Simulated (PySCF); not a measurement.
Isomers of C5H7N, one GFN2-xTB conformer each. Single-point energies are computed at PBE0/pcSseg-1 (PySCF, gas phase, no added dispersion term), electronic only.

Problem. Rank them by PBE0/pcSseg-1 energy, lowest first (kJ/mol).
A. 2-methyl-1H-pyrrole, `Cc1ccc[nH]1`
B. `[H]/[N:6]=[CH:5]/[C:3](=[C:2]=[CH2:1])[CH3:4]` with C2–C3–C5–N6 180°

Solution. A (0.0), B (198.1).

As drawn, the lower has an aromatic ring, which the higher lacks; the higher has cumulated double bonds, a C=N bond and a C=C bond outside aromatic rings, which the lower lacks. GFN2-xTB itself gives, in the same order: 0.0, 251.4. Both levels put the same isomer lowest.

Problem. Which frontier levels, dipoles and rotational constants go with these structures?

Solution. 
```csv
SMILES,"HOMO (eV, PBE0/pcSseg-1)",LUMO (eV),dipole (D),"A, B, C (MHz)"
Cc1ccc[nH]1,-5.81,1.23,2.08,"8680, 3499, 2533"
[H]/N=C/C(C)=C=C,-7.24,-0.92,1.75,"7315, 2367, 1830"
```

Cost: of two timed runs behind this (PBE0/pcSseg-1 NMR shielding; inputs of 13 atoms), the shorter took 11 s of wall time and the longer 12 s, on one thread of Intel Xeon Platinum 8488C. The hosts were shared with other jobs.
